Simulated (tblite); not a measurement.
# C4H7S− (SMILES C[C@@H]1C[C@H]1[S-]) at GFN1-xTB

What is the vertical ionisation energy of C4H7S− at GFN1-xTB? 

The results are computed with tblite 0.8.0.

4 further runs of the same task are left out: 4 set aside as unsound or not needed.

## (1) The structure to begin with

C4H7S−: 12 atoms, total charge -1, spin state singlet. SMILES: `C[C@@H]1C[C@H]1[S-]`. The shape is that of a GFN2-xTB optimisation.

Bond lengths: C1–C2 1.509 Å, C2–C3 1.505 Å, C2–C4 1.506 Å, C3–C4 1.509 Å, C4–S5 1.766 Å, C1–H6 1.090 Å, C1–H7 1.094 Å, C1–H8 1.091 Å, C2–H9 1.086 Å, C3–H10 1.086 Å, C3–H11 1.081 Å, C4–H12 1.093 Å. Some angles: C1–C2–C3 119.5°, C1–C2–C4 121.3°, C3–C2–C4 60.2°, C2–C3–C4 60.0°, C2–C4–C3 59.9°, C2–C4–S5 121.8°, C3–C4–S5 121.9°, C1–C2–H9 113.9°, C3–C2–H9 115.9°, C4–C2–H9 115.9°.

## (2) Energy and forces at GFN1-xTB

script.py reads:

```python
# GFN1-xTB energy and gradient
import json
import numpy as np
from tblite.interface import Calculator

symbols = ["C", "C", "C", "C", "S", "H", "H", "H", "H", "H", "H", "H"]
numbers = np.array([6, 6, 6, 6, 16, 1, 1, 1, 1, 1, 1, 1])
positions = np.array([  # bohr
    [1.485722, 0.754133, 2.332905],
    [0.014060, -0.856821, 0.495524],
    [0.401340, -0.503461, -2.299400],
    [-2.072500, 0.243869, -1.095191],
    [-4.899323, -1.427064, -1.690436],
    [1.667816, 2.675077, 1.614034],
    [3.384443, -0.006123, 2.639248],
    [0.526969, 0.837338, 4.156566],
    [-0.263598, -2.789651, 1.124557],
    [1.694215, 0.966066, -2.913863],
    [0.422316, -2.170804, -3.480611],
    [-2.361440, 2.277422, -0.883390],
])

calculator = Calculator("GFN1-xTB", numbers, positions, charge=-1, uhf=0)
calculator.set("verbosity", 0)
calculator.set("accuracy", 0.1)
calculator.add("spin-polarization", 1.0)
sp = calculator.singlepoint()

print(f"Energy: {sp.get('energy') * 627.5095:.8f} kcal/mol")
eps = np.atleast_2d(sp.get("orbital-energies")) * 27.211386
occ = np.atleast_2d(sp.get("orbital-occupations"))
filled = occ.sum(axis=0) if eps.shape[0] == 1 else occ[0]
homo = np.nonzero(filled > 0.5)[0].max()
print("  MO   occupation   energy/eV")
for i in range(max(0, homo - 4), min(eps.shape[1], homo + 5)):
    print(f"{i + 1:4d} {filled[i]:10.4f} {eps[0, i]:12.4f}")
mu = sp.get("dipole") * 2.541746
print(f"dipole: {np.linalg.norm(mu):.4f} D, components " + " ".join(f"{c:.4f}" for c in mu))
q = sp.get("charges")
g = sp.get("gradient")
print("atom     charge      dE/dx        dE/dy        dE/dz   (Eh/bohr)")
for i, s in enumerate(symbols):
    print(f"{s:<2}{i + 1:<3} {q[i]:9.4f} {g[i, 0]:12.7f} {g[i, 1]:12.7f} {g[i, 2]:12.7f}")
print(f"gradient norm {np.linalg.norm(g):.6f} Eh/bohr")
out = {k: np.asarray(sp.get(k)).tolist() for k in ("energy", "gradient", "charges", "dipole", "orbital-energies", "orbital-occupations")}
out.update(symbols=symbols, positions=(positions * 0.529177210903).tolist())
json.dump(out, open("results.json", "w"))
```

The run is started by

```bash
$ python script.py
```

The program printed:

```text
Energy: -10089.37190343 kcal/mol
  MO   occupation   energy/eV
  11     1.0000      -7.0860
  12     1.0000      -6.8052
  13     1.0000      -5.9869
  14     1.0000      -2.6844
  15     1.0000      -2.6501
  16     0.0000       0.4968
  17     0.0000       1.7022
  18     0.0000       1.9892
  19     0.0000       2.3195
dipole: 11.0506 D, components 9.9006 3.1936 3.7277
atom     charge      dE/dx        dE/dy        dE/dz   (Eh/bohr)
C 1     -0.0830   -0.0029849   -0.0011343   -0.0009541
C 2     -0.0504    0.0023856    0.0027580   -0.0007792
C 3     -0.1046   -0.0023749   -0.0031804    0.0025697
C 4      0.0828    0.0087984   -0.0020113    0.0008886
S 5     -0.7387    0.0029233    0.0052026    0.0007473
H 6      0.0037   -0.0007110   -0.0022627    0.0000483
H 7     -0.0135   -0.0017210   -0.0000737   -0.0007740
H 8     -0.0014    0.0007225   -0.0000219   -0.0017431
H 9     -0.0089    0.0003664    0.0026222   -0.0006147
H 10    -0.0278   -0.0024286   -0.0012450    0.0006005
H 11    -0.0093    0.0001849    0.0027305    0.0007268
H 12    -0.0487   -0.0051609   -0.0033840   -0.0007160
gradient norm 0.015503 Eh/bohr
```

Run time: 0.16 s. Hardware: 1 thread of Arm Neoverse V1, shared host.

## (3) Doublet neutral C4H7S

input.xyz reads:

```xyz
12
start geometry
C      0.786210     0.399070     1.234520
C      0.007440    -0.453410     0.262220
C      0.212380    -0.266420    -1.216790
C     -1.096720     0.129050    -0.579550
S     -2.592610    -0.755170    -0.894540
H      0.882570     1.415590     0.854110
H      1.790970    -0.003240     1.396630
H      0.278860     0.443100     2.199560
H     -0.139490    -1.476220     0.595090
H      0.896540     0.511220    -1.541950
H      0.223480    -1.148740    -1.841860
H     -1.249620     1.205160    -0.467470
```

run.py reads:

```python
import json
import numpy as np
from tblite.interface import Calculator
from tblite.interface import symbols_to_numbers

symbols = list(map(str, np.loadtxt("input.xyz", skiprows=2, usecols=0, dtype=str, ndmin=1)))
numbers = np.array(symbols_to_numbers(symbols))
positions = np.loadtxt("input.xyz", skiprows=2, usecols=(1, 2, 3), ndmin=2) / 0.529177210903

tb = Calculator("GFN1-xTB", numbers, positions, charge=0, uhf=1)
tb.set("verbosity", 0)
tb.set("accuracy", 0.1)
tb.add("spin-polarization", 1.0)
res = tb.singlepoint()

print(f"E(total): {res.get('energy'):.8f} Eh")
eps = np.atleast_2d(res.get("orbital-energies")) * 27.211386
occ = np.atleast_2d(res.get("orbital-occupations"))
filled = occ.sum(axis=0) if eps.shape[0] == 1 else occ[0]
homo = np.nonzero(filled > 0.5)[0].max()
print("  MO   occupation   energy/eV")
for i in range(max(0, homo - 4), min(eps.shape[1], homo + 5)):
    print(f"{i + 1:4d} {filled[i]:10.4f} {eps[0, i]:12.4f}")
mu = res.get("dipole") * 2.541746
print(f"|mu|: {np.linalg.norm(mu):.4f} D, components " + " ".join(f"{c:.4f}" for c in mu))
q = res.get("charges")
g = res.get("gradient")
print("atom     charge      dE/dx        dE/dy        dE/dz   (Eh/bohr)")
for i, s in enumerate(symbols):
    print(f"{s:<2}{i + 1:<3} {q[i]:9.4f} {g[i, 0]:12.7f} {g[i, 1]:12.7f} {g[i, 2]:12.7f}")
print(f"gradient norm {np.linalg.norm(g):.6f} Eh/bohr")
out = {k: np.asarray(res.get(k)).tolist() for k in ("energy", "gradient", "charges", "dipole", "orbital-energies", "orbital-occupations")}
out.update(symbols=symbols, positions=(positions * 0.529177210903).tolist())
json.dump(out, open("results.json", "w"))
```

The run is started by

```bash
$ python run.py
```

The program printed:

```text
E(total): -15.84727877 Eh
  MO   occupation   energy/eV
  11     1.0000     -13.3395
  12     1.0000     -13.0058
  13     1.0000     -12.5201
  14     1.0000     -11.0070
  15     1.0000     -10.8020
  16     0.0000      -4.5169
  17     0.0000      -3.7022
  18     0.0000      -3.2007
  19     0.0000      -3.1380
|mu|: 2.1756 D, components 1.9480 0.7756 0.5805
atom     charge      dE/dx        dE/dy        dE/dz   (Eh/bohr)
C 1     -0.0850    0.0016914   -0.0037601   -0.0015891
C 2     -0.0076   -0.0080463    0.0073493    0.0076729
C 3     -0.0636   -0.0024230    0.0051194   -0.0082527
C 4      0.0546    0.0115499   -0.0111879    0.0020107
S 5     -0.1398   -0.0093366   -0.0003746   -0.0017118
H 6      0.0333   -0.0006472   -0.0011895   -0.0000520
H 7      0.0371    0.0026585    0.0008796    0.0017861
H 8      0.0364    0.0003711    0.0004613   -0.0000937
H 9      0.0341    0.0012708    0.0013352    0.0000471
H 10     0.0368    0.0037485   -0.0011645   -0.0000675
H 11     0.0393    0.0010209    0.0011483    0.0003329
H 12     0.0244   -0.0018580    0.0013837   -0.0000829
gradient norm 0.026269 Eh/bohr
```

Run time: 0.18 s. Hardware: 1 thread of Arm Neoverse V1, shared host.

## (4) Outcome

At GFN1-xTB:

| quantity | value |
| --- | --- |
| singlet C4H7S−: total energy | -16.07844 Eh |
| singlet C4H7S−: HOMO energy | -2.65 eV |
| singlet C4H7S−: LUMO energy | 0.50 eV |
| singlet C4H7S−: HOMO–LUMO gap | 3.15 eV |
| singlet C4H7S−: largest force on an atom | 0.466 eV/Å |
| doublet neutral C4H7S: total energy | -15.84728 Eh |
| doublet neutral C4H7S: dipole moment | 2.18 D |
| doublet neutral C4H7S: HOMO energy (as the program lists it) | -10.80 eV |
| doublet neutral C4H7S: LUMO energy (as the program lists it) | -4.52 eV |
| doublet neutral C4H7S: largest force on an atom | 0.833 eV/Å |
| vertical detachment energy (to the doublet neutral) | 6.290 eV |

In words: Removing an electron at fixed nuclei costs 6.29 eV (607 kJ/mol). The largest force (singlet C4H7S−) is 0.47 eV/Å: the shape isn't a stationary point for this species at this level. xTB total energies overstate such differences by several eV unless an empirical shift is taken off; none is applied here. Mulliken charges (singlet C4H7S−) run from -0.74 on S5 to +0.08 on C4.
